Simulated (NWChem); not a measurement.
# Total energies of acetic acid (C₂H₄O₂)

SMILES: CC(=O)O
```xyz
8

C      1.3480     0.3505     0.0000
C     -0.0703    -0.1359     0.0000
O     -0.9451     0.8829     0.0000
O     -0.4204    -1.2855     0.0000
H      2.0306    -0.5058     0.0000
H      1.5274     0.9785    -0.8848
H      1.5274     0.9785     0.8848
H     -1.8277     0.4815     0.0000
```
Charge 0, spin multiplicity 1.

All runs are NWChem calculations. The geometry was optimised at PBE0/def2-SVP, a minimum by its harmonic frequencies. It is one conformer; others weren't searched.

Basis set: 6-311G** (96 functions).

```csv
method,total energy (Ha)
RHF,-227.87586
MP2,-228.55635
B2PLYP,-228.94933
PBE,-228.89444
B3LYP,-229.15614
LC-wPBE (omega 0.3 per bohr),-228.96544
CCSD(T),-228.60185
```

Total energies of different functionals aren't comparable as a measure of quality: only differences taken within one method are. 

The correlated methods keep 4 core orbitals frozen. B3LYP has NWChem's definition, with VWN1-RPA local correlation. The Pople sets run with spherical d functions. No row is a measurement; the coupled-cluster row has its own basis-set and correlation limits.
